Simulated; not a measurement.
Job for the program: U-CCSD(T)/cc-pVTZ on C2H (SMILES [C]#C), 2S+1 = 2.

Input:
```yaml
crystal:
  periodic: [false, false, false]
  atoms:
    - {symbol: C, position_ang: [0.00000000, 0.00000000, -0.73601488]}
    - {symbol: C, position_ang: [-0.00000000, -0.00000000, 0.47595065]}
    - {symbol: H, position_ang: [0.00000000, 0.00000000, 1.54022518]}
basis:
  gaussian:
    orbitals: cc-pVTZ
magnetization: {spin_polarized: true, initial_magnetization: 1}
correlation: {method: ccsd_t, electrons: outside_noble_gas}
accuracy: high
phonons: {}
scf: {omitted_lower_state_checks: [cluster_reference]}
```

The log:

```
WARN dft: RAYON_NUM_THREADS=2 ignored (pool sized by the plan → 2); use --threads N
Functional definition: HF
these checks for a lower state are left out or cut short: cluster_reference
integrals: 0.19 GiB planned
1134 factors; integrals over basis functions are off by at most 1.6e-9 eV
mean field: 0.15 GiB planned
mean field evaluation 1: about -2070.7602 eV, gradient 1.5e1 eV
mean field evaluation 2: about -2070.7617 eV, gradient 1.5e1 eV
mean field evaluation 4: about -2072.4426 eV, gradient 3.4e0 eV
mean field evaluation 8: about -2072.7915 eV, gradient 9.4e-1 eV
mean field evaluation 16: about -2072.8926 eV, gradient 1.6e-8 eV
mean field evaluation 32: about -2072.4782 eV, gradient 1.8e-3 eV
mean field -2072.89259307 eV, -76.1773977384 hartree, gradient 4.0e-8 eV, S^2 1.148495; 6 other end points of the search recorded, 0 dependent functions left out
2 core orbitals not correlated
reference -2072.89259307 eV, -76.1773977384 hartree; 5, 4 occupied and 67, 68 virtual orbitals, 1134 factors
densities: 0.77 GiB planned
second order -6.54030608 eV of doubles, -0.00000000 eV of singles
coupled cluster: 0.57 GiB planned
cycle   1  -6.79576682 eV  change   -2.6e-1 eV  update   9.6e-2
cycle   2  -7.18289585 eV  change   -3.9e-1 eV  update   5.2e-2
cycle   3  -7.44350125 eV  change   -2.6e-1 eV  update   3.8e-2
cycle   4  -7.47834471 eV  change   -3.5e-2 eV  update   1.4e-2
cycle   5  -7.48290109 eV  change   -4.6e-3 eV  update   4.6e-3
cycle   6  -7.48626633 eV  change   -3.4e-3 eV  update   2.7e-3
cycle   7  -7.48712576 eV  change   -8.6e-4 eV  update   1.3e-3
cycle   8  -7.48815548 eV  change   -1.0e-3 eV  update   5.0e-4
cycle   9  -7.48869065 eV  change   -5.4e-4 eV  update   1.7e-4
cycle  10  -7.48869136 eV  change   -7.0e-7 eV  update   5.0e-5
cycle  11  -7.48871878 eV  change   -2.7e-5 eV  update   1.6e-5
cycle  12  -7.48872139 eV  change   -2.6e-6 eV  update   6.9e-6
cycle  13  -7.48872452 eV  change   -3.1e-6 eV  update   2.7e-6
cycle  14  -7.48872033 eV  change    4.2e-6 eV  update   1.4e-6
cycle  15  -7.48871802 eV  change    2.3e-6 eV  update   4.2e-7
cycle  16  -7.48871752 eV  change    5.0e-7 eV  update   1.3e-7
cycle  17  -7.48871743 eV  change    9.1e-8 eV  update   6.2e-8
cycle  18  -7.48871752 eV  change   -9.1e-8 eV  update   4.0e-8
cycle  19  -7.48871767 eV  change   -1.5e-7 eV  update   1.1e-7
cycle  20  -7.48871772 eV  change   -4.5e-8 eV  update   4.1e-8
cycle  21  -7.48871776 eV  change   -4.5e-8 eV  update   2.0e-8
cycle  22  -7.48871778 eV  change   -1.8e-8 eV  update   1.0e-8
cycle  23  -7.48871779 eV  change   -9.4e-9 eV  update   4.6e-9
cycle  24  -7.48871779 eV  change   -1.6e-9 eV  update   1.5e-9
cycle  25  -7.48871779 eV  change  -9.8e-10 eV  update  5.6e-10
coupled cluster: 0.58 GiB planned
perturbative correction -0.40330362 eV, -0.0148211348 hartree
the calculation of the forces begins
these checks for a lower state are left out or cut short: starts, cluster_reference, orbital_swaps, neighbouring_geometries, increment
integrals: 0.19 GiB planned
1134 factors; integrals over basis functions are off by at most 1.6e-9 eV
mean field: 0.15 GiB planned
mean field evaluation 64: about -2072.8911 eV, gradient 5.3e-5 eV
mean field -2072.89258941 eV, -76.1773976037 hartree, gradient 7.5e-9 eV, S^2 1.148506; 0 other end points of the search recorded, 0 dependent functions left out
2 core orbitals not correlated
reference -2072.89258941 eV, -76.1773976037 hartree; 5, 4 occupied and 67, 68 virtual orbitals, 1134 factors
densities: 0.77 GiB planned
second order -6.54029265 eV of doubles, -0.00000000 eV of singles
coupled cluster: 0.57 GiB planned
cycle   1  -6.79575597 eV  change   -2.6e-1 eV  update   9.6e-2
cycle   2  -7.18288916 eV  change   -3.9e-1 eV  update   5.2e-2
cycle   3  -7.44349975 eV  change   -2.6e-1 eV  update   3.8e-2
cycle   4  -7.47834614 eV  change   -3.5e-2 eV  update   1.4e-2
cycle   5  -7.48290121 eV  change   -4.6e-3 eV  update   4.6e-3
cycle   6  -7.48626755 eV  change   -3.4e-3 eV  update   2.7e-3
cycle   7  -7.48712686 eV  change   -8.6e-4 eV  update   1.3e-3
cycle   8  -7.48815663 eV  change   -1.0e-3 eV  update   5.1e-4
cycle   9  -7.48869195 eV  change   -5.4e-4 eV  update   1.7e-4
cycle  10  -7.48869300 eV  change   -1.1e-6 eV  update   5.3e-5
cycle  11  -7.48872078 eV  change   -2.8e-5 eV  update   2.3e-5
cycle  12  -7.48872511 eV  change   -4.3e-6 eV  update   1.6e-5
cycle  13  -7.48873807 eV  change   -1.3e-5 eV  update   1.3e-5
cycle  14  -7.48873241 eV  change    5.7e-6 eV  update   1.2e-5
cycle  15  -7.48871599 eV  change    1.6e-5 eV
[...]
0.000 for the correlated occupied ones
reference -2072.89258916 eV, -76.1773975947 hartree; 5, 4 occupied and 67, 68 virtual orbitals, 1134 factors
densities: 0.77 GiB planned
second order -6.54030440 eV of doubles, -0.00000000 eV of singles
coupled cluster: 0.57 GiB planned
cycle   1  -6.79576519 eV  change   -2.6e-1 eV  update   9.6e-2
cycle   2  -7.18289549 eV  change   -3.9e-1 eV  update   5.2e-2
cycle   3  -7.44350139 eV  change   -2.6e-1 eV  update   3.8e-2
cycle   4  -7.47834648 eV  change   -3.5e-2 eV  update   1.4e-2
cycle   5  -7.48290229 eV  change   -4.6e-3 eV  update   4.6e-3
cycle   6  -7.48626759 eV  change   -3.4e-3 eV  update   2.7e-3
cycle   7  -7.48712649 eV  change   -8.6e-4 eV  update   1.3e-3
cycle   8  -7.48815634 eV  change   -1.0e-3 eV  update   5.1e-4
cycle   9  -7.48869237 eV  change   -5.4e-4 eV  update   1.7e-4
cycle  10  -7.48869315 eV  change   -7.8e-7 eV  update   5.4e-5
cycle  11  -7.48872132 eV  change   -2.8e-5 eV  update   2.4e-5
cycle  12  -7.48872570 eV  change   -4.4e-6 eV  update   1.8e-5
cycle  13  -7.48874154 eV  change   -1.6e-5 eV  update   1.5e-5
cycle  14  -7.48873701 eV  change    4.5e-6 eV  update   1.3e-5
cycle  15  -7.48871832 eV  change    1.9e-5 eV  update   7.7e-6
cycle  16  -7.48871391 eV  change    4.4e-6 eV  update   3.5e-6
cycle  17  -7.48871579 eV  change   -1.9e-6 eV  update   1.8e-6
cycle  18  -7.48871882 eV  change   -3.0e-6 eV  update   6.8e-7
cycle  19  -7.48871945 eV  change   -6.2e-7 eV  update   3.5e-7
cycle  20  -7.48871922 eV  change    2.2e-7 eV  update   1.7e-7
cycle  21  -7.48871896 eV  change    2.7e-7 eV  update   9.8e-8
cycle  22  -7.48871886 eV  change    9.7e-8 eV  update   4.8e-8
cycle  23  -7.48871934 eV  change   -4.8e-7 eV  update   1.6e-7
cycle  24  -7.48871954 eV  change   -2.1e-7 eV  update   6.0e-8
cycle  25  -7.48871963 eV  change   -9.0e-8 eV  update   2.4e-8
cycle  26  -7.48871965 eV  change   -1.5e-8 eV  update   1.2e-8
cycle  27  -7.48871966 eV  change   -8.7e-9 eV  update   5.3e-9
cycle  28  -7.48871966 eV  change    1.1e-9 eV  update   2.1e-9
cycle  29  -7.48871966 eV  change   3.1e-10 eV  update  8.5e-10
perturbative correction -0.40330424 eV, -0.0148211573 hartree
the calculation of the forces begins
these checks for a lower state are left out or cut short: starts, cluster_reference, orbital_swaps, neighbouring_geometries, increment
integrals: 0.19 GiB planned
1134 factors; integrals over basis functions are off by at most 1.6e-9 eV
mean field: 0.15 GiB planned
mean field evaluation 256: about -2072.8900 eV, gradient 2.9e-5 eV
mean field -2072.89150365 eV, -76.1773577027 hartree, gradient 9.9e-9 eV, S^2 1.148546; 0 other end points of the search recorded, 0 dependent functions left out
2 core orbitals not correlated
reference -2072.89150365 eV, -76.1773577027 hartree; 5, 4 occupied and 67, 68 virtual orbitals, 1134 factors
densities: 0.77 GiB planned
second order -6.54092140 eV of doubles, -0.00000000 eV of singles
coupled cluster: 0.57 GiB planned
cycle   1  -6.79627716 eV  change   -2.6e-1 eV  update   9.6e-2
cycle   2  -7.18356232 eV  change   -3.9e-1 eV  update   5.2e-2
cycle   3  -7.44422151 eV  change   -2.6e-1 eV  update   3.8e-2
cycle   4  -7.47914788 eV  change   -3.5e-2 eV  update   1.4e-2
cycle   5  -7.48369875 eV  change   -4.6e-3 eV  update   4.6e-3
cycle   6  -7.48706572 eV  change   -3.4e-3 eV  update   2.7e-3
cycle   7  -7.48792631 eV  change   -8.6e-4 eV  update   1.3e-3
cycle   8  -7.48895521 eV  change   -1.0e-3 eV  update   5.1e-4
cycle   9  -7.48949171 eV  change   -5.4e-4 eV  update   1.7e-4
cycle  10  -7.48949263 eV  change   -9.2e-7 eV  update   5.0e-5
cycle  11  -7.48952000 eV  change   -2.7e-5 eV  update   1.6e-5
cycle  12  -7.48952290 eV  change   -2.9e-6 eV  update   6.9e-6
cycle  13  -7.48952547 eV  change   -2.6e-6 eV  update   2.7e-6
cycle  14  -7.48952163 eV  change    3.8e-6 eV  update   1.4e-6
cycle  15  -7.48951909 eV  change    2.5e-6 eV  update   4.1e-7
cycle  16  -7.48951858 eV  change    5.1e-7 eV  update   1.3e-7
cycle  17  -7.48951857 eV  change    1.1e-8 eV  update   6.1e-8
cycle  18  -7.48951862 eV  change   -4.7e-8 eV  update   4.0e-8
cycle  19  -7.48951872 eV  change   -1.0e-7 eV  update   9.1e-8
cycle  20  -7.48951873 eV  change   -5.8e-9 eV  update   3.4e-8
cycle  21  -7.48951875 eV  change   -2.3e-8 eV  update   1.4e-8
cycle  22  -7.48951875 eV  change   1.4e-10 eV  update   7.0e-9
cycle  23  -7.48951875 eV  change  -8.1e-10 eV  update   3.4e-9
cycle  24  -7.48951875 eV  change   7.7e-10 eV  update   1.4e-9
cycle  25  -7.48951875 eV  change  -9.7e-10 eV  update  5.8e-10
cycle  26  -7.48951875 eV  change   -1.3e-9 eV  update  2.9e-10
cycle  27  -7.48951875 eV  change  -6.5e-10 eV  update  1.3e-10
perturbative correction -0.40346848 eV, -0.0148271930 hartree
the calculation of the forces begins
these checks for a lower state are left out or cut short: starts, cluster_reference, orbital_swaps, neighbouring_geometries, increment
integrals: 0.19 GiB planned
1134 factors; integrals over basis functions are off by at most 1.6e-9 eV
mean field: 0.15 GiB planned
mean field -2072.89342813 eV, -76.1774284260 hartree, gradient 9.4e-9 eV, S^2 1.148447; 0 other end points of the search recorded, 0 dependent functions left out
2 core orbitals not correlated
reference -2072.89342813 eV, -76.1774284260 hartree; 5, 4 occupied and 67, 68 virtual orbitals, 1134 factors
densities: 0.77 GiB planned
second order -6.53969100 eV of doubles, -0.00000000 eV of singles
coupled cluster: 0.57 GiB planned
cycle   1  -6.79525693 eV  change   -2.6e-1 eV  update   9.6e-2
cycle   2  -7.18223193 eV  change   -3.9e-1 eV  update   5.2e-2
cycle   3  -7.44278453 eV  change   -2.6e-1 eV  update   3.8e-2
cycle   4  -7.47754890 eV  change   -3.5e-2 eV  update   1.4e-2
cycle   5  -7.48210765 eV  change   -4.6e-3 eV  update   4.6e-3
cycle   6  -7.48547250 eV  change   -3.4e-3 eV  update   2.7e-3
cycle   7  -7.48633027 eV  change   -8.6e-4 eV  update   1.3e-3
cycle   8  -7.48736162 eV  change   -1.0e-3 eV  update   5.0e-4
cycle   9  -7.48789478 eV  change   -5.3e-4 eV  update   1.7e-4
cycle  10  -7.48789620 eV  change   -1.4e-6 eV  update   5.0e-5
cycle  11  -7.48792345 eV  change   -2.7e-5 eV  update   1.6e-5
cycle  12  -7.48792626 eV  change   -2.8e-6 eV  update   6.9e-6
cycle  13  -7.48792892 eV  change   -2.7e-6 eV  update   2.7e-6
cycle  14  -7.48792501 eV  change    3.9e-6 eV  update   1.4e-6
cycle  15  -7.48792248 eV  change    2.5e-6 eV  update   4.1e-7
cycle  16  -7.48792209 eV  change    3.9e-7 eV  update   1.3e-7
cycle  17  -7.48792202 eV  change    7.2e-8 eV  update   6.3e-8
cycle  18  -7.48792205 eV  change   -3.4e-8 eV  update   3.8e-8
cycle  19  -7.48792205 eV  change    6.4e-9 eV  update   8.3e-8
cycle  20  -7.48792206 eV  change   -1.4e-8 eV  update   2.5e-8
cycle  21  -7.48792207 eV  change   -7.1e-9 eV  update   9.3e-9
cycle  22  -7.48792208 eV  change   -1.1e-8 eV  update   4.0e-9
cycle  23  -7.48792208 eV  change  -5.5e-10 eV  update   1.8e-9
cycle  24  -7.48792208 eV  change  -6.3e-10 eV  update  7.1e-10
perturbative correction -0.40313942 eV, -0.0148151005 hartree
the calculation of the forces begins
Total energy: -2080.78461449 eV, -76.4674241761 hartree
Atom 0 at     0.000000     0.000000    -0.736015 Å, force     0.000000    -0.000000     0.000025 eV/Å
Atom 1 at     0.000000     0.000000     0.475951 Å, force    -0.000000     0.000000    -0.000038 eV/Å
Atom 2 at     0.000000     0.000000     1.540225 Å, force     0.000000    -0.000000     0.000013 eV/Å
Dipole moment:    -0.000000     0.000000     0.161619 e Å
Vibrations: 410.77 410.77 2051.86 3460.48 cm⁻¹, zero-point energy 0.392650 eV
Checks for a lower state left out: cluster_reference
```

The run converged. Its determinant has ⟨S²⟩ = 1.15, a mixture of spin states.

Cost: around 15 core-minutes (rough).
